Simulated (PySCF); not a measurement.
**Complexes of methylammonium**

Gas-phase complexes of methylammonium (charge +1), each in one structure from a short search with a few starts, optimised by PBE0-D3(BJ)/def2-SVPD; other ways of binding may lie lower. Energies in kcal/mol, wB97M-D3(BJ)/def2-TZVPD, counterpoise-corrected (PySCF): interaction is complex less parts frozen as they stand in it, binding adds what it costs to deform them. Contacts are written partner···methylammonium; electrostatic, Pauli and orbital are terms of the uncorrected same energy, whose rest is dispersion or correlation.

4 other partners are left out, for which the search missed the form known or expected to bind best.

No frequency run checks that these structures are minima.

Q: Order these partners of methylammonium by binding energy, strongest first: dinitrogen, water, carbon monoxide, hydrogen sulfide, ammonia.

A: ammonia (-23.3), water (-18.3), hydrogen sulfide (-11.9), carbon monoxide (-6.9), dinitrogen (-5.0).
| partner | contact | distance (Å) | binding | interaction | electrostatic | Pauli | orbital |
| --- | --- | --- | --- | --- | --- | --- | --- |
| ammonia | N···H | 1.61 | -23.3 | -26.7 | -34.9 | 34.8 | -25.4 |
| water | O···H | 1.65 | -18.3 | -19.0 | -23.1 | 18.2 | -13.1 |
| hydrogen sulfide | S···H | 2.20 | -11.9 | -12.5 | -12.0 | 13.0 | -12.3 |
| carbon monoxide | C···H | 2.04 | -6.9 | -7.1 | -7.3 | 8.8 | -7.7 |
| dinitrogen | N···H | 2.00 | -5.0 | -5.1 | -4.4 | 5.9 | -5.7 |

Timing: 5 timed runs behind this (inputs of 10 to 12 atoms) took 20 to 49 s of wall time each (median 36 s), on one thread of various AMD EPYC, Arm Neoverse and Intel Xeon processors. The hosts were shared with other jobs, which can slow a run.
